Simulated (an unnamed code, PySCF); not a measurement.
Dimer: CH2O (SMILES C=O) (first 4 atoms) with CH2O (SMILES C=O); geometry from B3LYP-D3(BJ)/def2-TZVP.
(charge 0, multiplicity 1):
```xyz
8

C      0.43441    -0.15438    -0.13976
O     -0.14454     0.89753    -0.22197
H     -0.10029    -1.12087    -0.13962
H      1.53565    -0.21591    -0.08095
C     -0.07447     0.58478     2.86175
O      0.49219    -0.42184     2.52743
H     -0.23850     0.82416     3.92808
H     -0.45260     1.30862     2.11825
```

```tsv
level	interaction energy (kJ/mol)	minus MP2/CBS(aug-cc-pVTZ, aug-cc-pVQZ) + ΔCCSD(T)/aug-cc-pVTZ
HF/STO-3G (no counterpoise)	-0.1	18.6
HF/3-21G (no counterpoise)	-23.9	-5.3
HF/aug-cc-pVQZ	-9.4	9.2
BLYP/def2-TZVPPD	-9.8	8.9
BLYP-D3(BJ)/def2-TZVPPD	-19.0	-0.4
revPBE/def2-TZVPPD	-6.3	12.4
revPBE-D4/def2-TZVPPD	-18.5	0.1
PBE0/def2-TZVPPD	-15.4	3.2
PBE0-D4/def2-TZVPPD	-19.4	-0.8
BHLYP-D3(BJ)/def2-TZVPPD	-21.3	-2.7
CAM-B3LYP/def2-TZVPPD	-16.6	2.1
CAM-B3LYP-D4/def2-TZVPPD	-20.6	-2.0
B2PLYP/def2-TZVPPD	-14.5	4.2
MP2/CBS(aug-cc-pVTZ, aug-cc-pVQZ) + ΔCCSD(T)/aug-cc-pVTZ	-18.6	0.0
```

 The comparison column counts from a level with limits of its own.

The rows run from -23.9 (HF/3-21G (no counterpoise)) to -0.1 kJ/mol (HF/STO-3G (no counterpoise)). The dispersion term adds -9.2 in BLYP-D3(BJ), -12.3 in revPBE-D4, -4.0 in PBE0-D4. The 5 functionals in def2-TZVPPD without D3 or D4 span 10.3, from CAM-B3LYP to revPBE.

Counterpoise-corrected where a basis set is named; no monomer relaxation. Rows marked so take none.

Cores are frozen in the correlated methods. CBS(a, b) extrapolates the correlation energy as X⁻³ and adds the Hartree–Fock energy of set b. Rows in 3-21G, STO-3G carry no dispersion term and start afresh at each structure.

Run with the unnamed code (Gaussian orbitals); PySCF for 3-21G rows, STO-3G rows, the dispersion terms. Values without a source in brackets are computed.

The unnamed code is a first-principles code.
